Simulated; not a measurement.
HgI₂ (Cmc2₁, No. 36) was calculated with r²SCAN+rVV10 (PAW).

Run with plane-wave cutoff 560 eV, 8×8×4 k mesh (along the axes of the cell as run), Fermi–Dirac smearing 0.01 eV, scalar-relativistic PAW data made under PBE.

Cell (relaxed at this level):

```cif
data_Hg4I8
_chemical_formula_sum 'Hg4 I8'
_space_group_name_H-M_alt 'Cmc21'
_space_group_IT_number 36
_space_group_name_Hall 'C 2c -2'
_cell_length_a 4.59185
_cell_length_b 7.44615
_cell_length_c 13.78435
_cell_angle_alpha 90.000
_cell_angle_beta 90.000
_cell_angle_gamma 90.000
loop_
_space_group_symop_operation_xyz
  'x, y, z'
  '-x, -y, z+1/2'
  '-x, y, z'
  'x, -y, z+1/2'
  'x+1/2, y+1/2, z'
  '-x+1/2, -y+1/2, z+1/2'
  '-x+1/2, y+1/2, z'
  'x+1/2, -y+1/2, z+1/2'
loop_
_atom_site_label
_atom_site_type_symbol
_atom_site_symmetry_multiplicity
_atom_site_Wyckoff_symbol
_atom_site_fract_x
_atom_site_fract_y
_atom_site_fract_z
_atom_site_occupancy
Hg1 Hg 4 a 0.00000 0.34702 0.00394 1
I1 I 4 a 0.00000 0.08930 0.13755 1
I2 I 4 a 0.00000 0.39571 0.37031 1
```
(The calculation used a cell of 6 atoms; values per cell refer to that cell.)

Task: What does this level give for the band gap and direct gap at Γ?

Result: 
band gap: 2.09 eV (on the SCF k mesh)
direct gap at Γ: 2.46 eV

Spin–orbit coupling is not included; with these elements it can move the gap by several tenths of an eV or more.

Computed values are for the static lattice.
